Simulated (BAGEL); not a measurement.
# PH2F (phosphinous fluoride(8ci,9ci)) at HF/cc-pVTZ (density fitting with qzvpp-jkfit)

What is the energy change on altering one bond length of PH2F (phosphinous fluoride(8ci,9ci)) at HF/cc-pVTZ (density fitting with qzvpp-jkfit)? 

Program for the calculation: BAGEL 1.2.2.

2 further runs of the same task are left out: 2 set aside as unsound or not needed. Runs told in other sessions of the task aren't counted.

### Step 1. Starting point

PH2F has 4 atoms, charge 0, and is taken as a singlet. SMILES: `FP`. Geometry: relaxed at GFN2-xTB.

Bond lengths: F1–P2 1.632 Å, P2–H3 1.406 Å, P2–H4 1.406 Å. Angles: F1–P2–H3 93.5°, F1–P2–H4 93.5°, H3–P2–H4 91.6°.

### Step 2. The energy at HF/cc-pVTZ (density fitting with qzvpp-jkfit)

File hf.json:

```json
{ "bagel": [

{
  "title": "molecule",
  "basis": "cc-pvtz.json",
  "df_basis": "qzvpp-jkfit",
  "angstrom": true,
  "geometry": [
    { "atom": "F", "xyz": [       1.160540,       0.668850,      -0.222660 ] },
    { "atom": "P", "xyz": [      -0.072030,      -0.369080,      -0.479670 ] },
    { "atom": "H", "xyz": [      -1.053910,       0.574260,      -0.129560 ] },
    { "atom": "H", "xyz": [      -0.034600,      -0.874030,       0.831900 ] }
  ]
},

{ "title": "hf" },

{ "title": "print", "file": "orbitals.molden", "orbitals": true }

]}
```

The basis set cc-pVTZ is read from a file made from the Basis Set Exchange's data (not shown).

Command:

```bash
$ BAGEL_NUM_THREADS=1 BAGEL hf.json > hf.out
```

The program printed:

```text
* using 1 threads per process

  ===============================================================
  ===============================================================

  *** Geometry ***

  { "atom" : "F", "xyz" : [      2.193103,      1.263943,     -0.420766 ] },
  { "atom" : "P", "xyz" : [     -0.136117,     -0.697460,     -0.906445 ] },
  { "atom" : "H", "xyz" : [     -1.991601,      1.085194,     -0.244833 ] },
  { "atom" : "H", "xyz" : [     -0.065385,     -1.651677,      1.572063 ] },

  Number of auxiliary basis functions:      241

  Since a DF basis is specified, we compute 2- and 3-index integrals:
    o Being stored without compression. Storage requirement is 0.016 GB

  Number of basis functions:       92
  Number of electrons      :       26

    * METHOD: MOLECULE                             0.08

  *** RHF ***

  === Nuclear Repulsion ===
    59.6290175423

      * DIIS with orbital gradients will be used.

  === RHF iteration (cc-pvtz.json) ===
      0       -441.25038019          0.01715769           0.02
      1       -441.33376241          0.01301191           0.02
      2       -441.39998305          0.00150781           0.02
      3       -441.40133729          0.00027990           0.02
      4       -441.40139775          0.00008718           0.02
      5       -441.40140306          0.00002308           0.02
      6       -441.40140358          0.00000847           0.02
      7       -441.40140366          0.00000317           0.02
      8       -441.40140367          0.00000103           0.02
      9       -441.40140367          0.00000024           0.02
     10       -441.40140367          0.00000005           0.02
     11       -441.40140367          0.00000002           0.02
     12       -441.40140367          0.00000000           0.02
    * SCF iteration converged.

    * Permanent dipole moment:
           (    0.592885,     0.327182,    -0.135546) a.u.

    * METHOD: HF                                   0.32

    * METHOD: PRINT                                0.02

  ===============================================================
```

Run time: 0.54 s. Hardware: 1 thread of Arm Neoverse V1, shared host.

### Step 3. The distorted shape at the same level

File input.json:

```json
{ "bagel" : [

{
  "title" : "molecule",
  "basis" : "cc-pvtz.json",
  "df_basis" : "qzvpp-jkfit",
  "angstrom" : true,
  "geometry" : [
    { "atom" : "F", "xyz" : [    1.149311,    0.820340,   -0.616143 ] },
    { "atom" : "P", "xyz" : [   -0.083259,   -0.217590,   -0.873153 ] },
    { "atom" : "H", "xyz" : [   -1.065139,    0.725750,   -0.523043 ] },
    { "atom" : "H", "xyz" : [   -0.034600,   -0.874030,    0.831900 ] }
  ]
},
{ "title" : "hf" },
{ "title" : "print", "file" : "orbitals.molden", "orbitals" : true }

]}
```

The basis set cc-pVTZ is read from a file made from the Basis Set Exchange's data (not shown).

Command:

```bash
$ BAGEL_NUM_THREADS=1 BAGEL input.json > input.out
```

The program printed:

```text
* using 1 threads per process

  ===============================================================
  ===============================================================

  *** Geometry ***

  { "atom" : "F", "xyz" : [      2.171883,      1.550218,     -1.164342 ] },
  { "atom" : "P", "xyz" : [     -0.157337,     -0.411186,     -1.650020 ] },
  { "atom" : "H", "xyz" : [     -2.012821,      1.371469,     -0.988408 ] },
  { "atom" : "H", "xyz" : [     -0.065385,     -1.651677,      1.572063 ] },

  Number of auxiliary basis functions:      241

  Since a DF basis is specified, we compute 2- and 3-index integrals:
    o Being stored without compression. Storage requirement is 0.016 GB

  Number of basis functions:       92
  Number of electrons      :       26

    * METHOD: MOLECULE                             0.08

  *** RHF ***

  === Nuclear Repulsion ===
    58.0301776212

      * DIIS with orbital gradients will be used.

  === RHF iteration (cc-pvtz.json) ===
      0       -441.20436786          0.01726261           0.02
      1       -441.28700702          0.01343616           0.02
      2       -441.35964482          0.00142120           0.02
      3       -441.36103680          0.00028701           0.02
      4       -441.36110843          0.00009707           0.02
      5       -441.36111655          0.00002640           0.02
      6       -441.36111730          0.00000808           0.02
      7       -441.36111738          0.00000312           0.02
      8       -441.36111739          0.00000106           0.02
      9       -441.36111739          0.00000030           0.02
     10       -441.36111739          0.00000008           0.02
     11       -441.36111739          0.00000003           0.02
     12       -441.36111739          0.00000001           0.02
    * SCF iteration converged.

    * Permanent dipole moment:
           (    0.599975,     0.172927,     0.135598) a.u.

    * METHOD: HF                                   0.32

    * METHOD: PRINT                                0.02

  ===============================================================
```

It took 0.54 s on 1 thread of Arm Neoverse V1, shared host.

### Step 4. What came out

Level: HF/cc-pVTZ (density fitting with qzvpp-jkfit).

| quantity | value |
| --- | --- |
| first shape: total energy | -441.40140 Eh |
| first shape: dipole moment | 1.76 D |
| first shape: HOMO energy | -11.01 eV |
| first shape: LUMO energy | 2.87 eV |
| first shape: HOMO–LUMO gap | 13.88 eV |
| distorted shape: total energy | -441.36112 Eh |
| distorted shape: dipole moment | 1.62 D |
| distorted shape: HOMO energy | -10.85 eV |
| distorted shape: LUMO energy | 2.16 eV |
| distorted shape: HOMO–LUMO gap | 13.00 eV |
| energy change with the P2–H4 bond stretched from 1.406 to 1.828 Å | 1.096 eV |

What this shows: With the P2–H4 bond stretched from 1.406 to 1.828 Å the energy rises by 1.10 eV (106 kJ/mol). The first shape isn't relaxed at this level, so the change isn't measured from a minimum.
